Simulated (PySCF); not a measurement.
**AlHCl2 (SMILES [H][Al]([Cl])[Cl]) at NEVPT2(2,2)/STO-6G**

What is the energy change on altering one bond length of AlHCl2 at NEVPT2(2,2)/STO-6G? Input form: a Python script.

The results are computed with PySCF 2.14.0.

11 further runs of the same task are left out: 11 set aside as unsound or not needed.

## 1. The system as given

AlHCl2: 4 atoms, total charge 0, spin state singlet. As SMILES, `[H][Al]([Cl])[Cl]`. The shape comes from GFN2-xTB, which is rough for such elements, and wasn't checked as a minimum.

Bond lengths: Al1–Cl2 2.022 Å, Al1–Cl3 2.023 Å, Al1–H4 1.522 Å. Angles: Cl2–Al1–Cl3 124.1°, Cl2–Al1–H4 118.0°, Cl3–Al1–H4 117.9°.

## 2. The energy at NEVPT2(2,2)/STO-6G

File mol.xyz:

```xyz
4
AlCl2H
Al    -0.047750    -0.080660    -0.000420
Cl     1.971850    -0.182600     0.014280
Cl    -1.095680     1.649890    -0.015830
H     -0.828410    -1.386630     0.001980
```

File calc.py:

```python
import numpy
from pyscf import gto, scf, mp, mcscf, mrpt

mol = gto.Mole()
mol.atom = 'mol.xyz'
mol.basis = 'sto-6g'
mol.charge = 0
mol.verbose = 3
mol.max_memory = 1860
mol.spin = 0
mol.build()

mf = scf.RHF(mol)
mf.conv_tol = 1e-10
mf.kernel()
if not mf.converged:
    mf = mf.newton().run(mf.mo_coeff, mf.mo_occ)

pt = mp.MP2(scf.addons.convert_to_uhf(mf)).run()
noons, natorbs = mcscf.addons.make_natural_orbitals(pt)
print('natural occupations', numpy.round(noons[:40], 4))
cas = mcscf.CASSCF(mf, 2, 2)
cas.fix_spin_(ss=0.0)
cas.natorb = True
cas.kernel(natorbs)
e_pt2 = mrpt.NEVPT(cas).kernel()
e_tot = cas.e_tot + e_pt2
print('E(%s) = %.9f' % ('NEVPT2', e_tot))
```

The run is started by

```sh
$ OMP_NUM_THREADS=1 python calc.py
```

Log:

```text
converged SCF energy = -1157.71690141536
E(UMP2) = -1157.75668527899  E_corr = -0.0397838636300988
E(SCS-UMP2) = -1157.75892402325  E_corr = -0.0420226078894633
natural occupations [2.     2.     2.     2.     2.     2.     2.     2.     2.     2.
 2.     1.9998 1.9998 1.9997 1.9995 1.9995 1.9994 1.999  1.9988 1.9983
 1.9967 1.993  1.9922 1.9873 0.0151 0.0085 0.0067 0.0066]
CASSCF energy = -1157.73325967564
CASCI E = -1157.73325967564  E(CI) = -1.53715831541672  S^2 = 0.0000000
Sr    (-1)',   E = 0.00000000000000
Si    (+1)',   E = 0.00000000000244
Sijrs (0)  ,   E = -0.02049450707551
Sijr  (+1) ,   E = -0.00460129470887
Srsi  (-1) ,   E = -0.00107229496769
Srs   (-2) ,   E = -0.00038713740327
Sij   (+2) ,   E = -0.00035868346376
Sir   (0)' ,   E = -0.00126034377273
Nevpt2 Energy = -0.028174261389391
E(NEVPT2) = -1157.761433937
```

It took 1.2 s on 1 thread of Arm Neoverse V2, shared host; peak memory 0.12 GiB.

## 3. The distorted shape at the same level

File job.py:

```python
import numpy
from pyscf import gto, scf, mp, mcscf, mrpt

system = gto.M(
    atom='''
Al     0.204801     0.341139    -0.001701
Cl     4.021292     0.148500     0.026078
Cl    -1.775500     3.611405    -0.030821
H     -1.565468    -2.620351     0.003742
''',
    verbose=3,
    basis='sto-6g',
    unit='bohr',
    max_memory=1860,
)

calc0 = system.RHF()
calc0.conv_tol = 1e-10
calc0.kernel()
if not calc0.converged:
    calc0 = calc0.newton().run(calc0.mo_coeff, calc0.mo_occ)

pt = mp.MP2(scf.addons.convert_to_uhf(calc0)).run()
noons, natorbs = mcscf.addons.make_natural_orbitals(pt)
print('natural occupations', numpy.round(noons[:40], 4))
cas = mcscf.CASSCF(calc0, 2, 2)
cas.fix_spin_(ss=0.0)
cas.natorb = True
cas.kernel(natorbs)
e_pt2 = mrpt.NEVPT(cas).kernel()
e_tot = cas.e_tot + e_pt2
print('E = %.10f Eh' % e_tot)
```

The run is started by

```sh
$ OMP_NUM_THREADS=1 python job.py
```

Log:

```text
converged SCF energy = -1157.67346522794
E(UMP2) = -1157.71936542684  E_corr = -0.0459001988965652
E(SCS-UMP2) = -1157.72254894711  E_corr = -0.0490837191697451
natural occupations [2.     2.     2.     2.     2.     2.     2.     2.     2.     2.
 2.     1.9998 1.9997 1.9997 1.9995 1.9995 1.9994 1.999  1.9987 1.9983
 1.9966 1.9926 1.9919 1.9767 0.0252 0.0096 0.007  0.0069]
CASSCF energy = -1157.70025071193
CASCI E = -1157.70025071193  E(CI) = -1.36534042449694  S^2 = 0.0000000
Sr    (-1)',   E = 0.00000000000395
Si    (+1)',   E = -0.00000000001496
Sijrs (0)  ,   E = -0.02038233805246
Sijr  (+1) ,   E = -0.00496716225649
Srsi  (-1) ,   E = -0.00116453652560
Srs   (-2) ,   E = -0.00027896650005
Sij   (+2) ,   E = -0.00036423874570
Sir   (0)' ,   E = -0.00149396128140
Nevpt2 Energy = -0.028651203372722
E = -1157.7289019153 Eh
```

Wall time 1.1 s (1 thread of Arm Neoverse V2, shared host); peak memory 0.12 GiB.

## 4. Summary of results

Level: NEVPT2(2,2)/STO-6G.

| quantity | value |
| --- | --- |
| first shape: total energy | -1157.76143 Eh |
| first shape: dipole moment (Hartree–Fock density) | 2.04 D |
| first shape: HOMO energy (Hartree–Fock orbitals) | -10.43 eV |
| first shape: LUMO energy (Hartree–Fock orbitals) | 7.06 eV |
| first shape: HOMO–LUMO gap (Hartree–Fock orbitals) | 17.49 eV |
| distorted shape: total energy | -1157.72890 Eh |
| distorted shape: dipole moment (Hartree–Fock density) | 1.75 D |
| distorted shape: HOMO energy (Hartree–Fock orbitals) | -9.69 eV |
| distorted shape: LUMO energy (Hartree–Fock orbitals) | 7.01 eV |
| distorted shape: HOMO–LUMO gap (Hartree–Fock orbitals) | 16.70 eV |
| energy change with the Al1–H4 bond stretched from 1.522 to 1.826 Å | 0.885 eV |

**Reading.** With the Al1–H4 bond stretched from 1.522 to 1.826 Å the energy rises by 0.89 eV (85.4 kJ/mol). The first shape isn't relaxed at this level, so the change isn't measured from a minimum. The minimal basis adds a large error of its own. Mulliken charges (first shape) of the mean-field density run from -0.47 on Cl3 to +1.17 on Al1; they depend strongly on the basis.
